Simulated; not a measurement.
# Relaxing Nb3Au2

All numbers below come from DFT PBE, scalar-relativistic, plane waves, PAW. Cutoff 420 eV, Γ-centred k mesh, Gaussian smearing, no spin polarisation in the final step.

The start puts Nb3Au2 on the A-type sesquioxide structure type (P-3m1, No. 164), with Au in place of La, Nb in place of O, at a guessed volume.

```xyz
5
Lattice="4.0566 0.0000 0.0000 -2.0283 3.5131 0.0000 0.0000 0.0000 6.3114" Properties=species:S:1:pos:R:3 pbc="T T T"
Nb    0.0000    0.0000    0.0000
Nb    0.0000    2.3421    4.0708
Nb    2.0283    1.1710    2.2405
Au    0.0000    2.3421    1.5463
Au    2.0283    1.1710    4.7651
```

Cell and atoms relax at zero pressure; the relaxation can't lower the symmetry of the start. After a coarse first stage the cell is made exact in the group found at 0.06 Å.

Formation energies are uncorrected and refer to the elements' standard structures at the same level.

Problem. Which crystal results?

Solution. It keeps P-3m1 (No. 164). Conventional cell: a = 4.618 Å, c = 5.532 Å. Nb on Wyckoff site a (1 atom of the primitive cell) has 6 Au at 3.00 Å and 6 Nb at 3.03 Å; Nb on Wyckoff site d (2 atoms of the primitive cell) is coordinated by 5 Au at 2.67–2.82 Å and 3 Nb at 3.03 Å; around Au lie 5 Nb at 2.67–2.82 Å and 3 Nb at 3.00 Å.

Space group P-3m1 (No. 164). a = 4.618 Å, b = 4.618 Å, c = 5.532 Å, α = 90.00°, β = 90.00°, γ = 120.00°
```
atom site symmetry x y z
  Nb    1a      -3m.  0.0000  0.0000  0.0000
  Nb    2d       3m.  0.3333  0.6667  0.7391
  Au    2d       3m.  0.3333  0.6667  0.2492
```

Problem. What are its volume, energy, density and gap?

Solution. The volume per atom is 20.44 Å³, the density is 10.93 g/cm³ and the energy over the elements is 0.37 eV/atom. The gap on the 12×12×8 mesh is 0 eV (a metal).

The final run used a 12×12×8 mesh on its 5-atom cell and 0.10 eV smearing. For metals, differences of a few meV/atom aren't resolved. Spin–orbit coupling is left out. A structure relaxed within its symmetry needn't be a true minimum.

Cost: 3 runs of about 4.6 core-minutes in all, on Arm Neoverse V1 (shared hosts).